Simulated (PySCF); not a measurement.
Cost against size for one kind of job: GIAO PBE0/pcSseg-1 NMR shielding, non-relativistic, gas phase in PySCF; work: shieldings, ring-centre shieldings, charges and field gradients. Hardware: one thread of an Arm Neoverse V2, no GPU, on a shared host. Times come from a shared host and carry two figures at best.

| species (SMILES) | atoms | electrons | basis functions | SCF cycles | wall time |
| --- | --- | --- | --- | --- | --- |
| FC(F)/C=C\[C@@H]1CO1 | 14 | 62 | 166 | 14 | 16 s |
| O[SiH2]/N=C\C1CC1 | 16 | 62 | 171 | 14 | ? |
| COc1ccc(C)[o+]c1 | 18 | 66 | 198 | 15 | 32 s |
| CC(F)(F)C1=C(F)C(=O)OC1=O | 15 | 90 | 219 | 15 | 37 s |
| O=C1C=C(C2CCC2)CO1 | 20 | 74 | 220 | 14 | ? |
| COc1ccc(OC)cc1 | 20 | 74 | 220 | 14 | 34 s |
| CS[C@@H]1C[C@@H]2CC[C@H]1[S@]2=O | 22 | 94 | 244 | 15 | ? |

Question: Estimate the withheld figures.

Answer: `O[SiH2]/N=C\C1CC1`: 17 s; `O=C1C=C(C2CCC2)CO1`: 55 s; `CS[C@@H]1C[C@@H]2CC[C@H]1[S@]2=O`: 54 s.
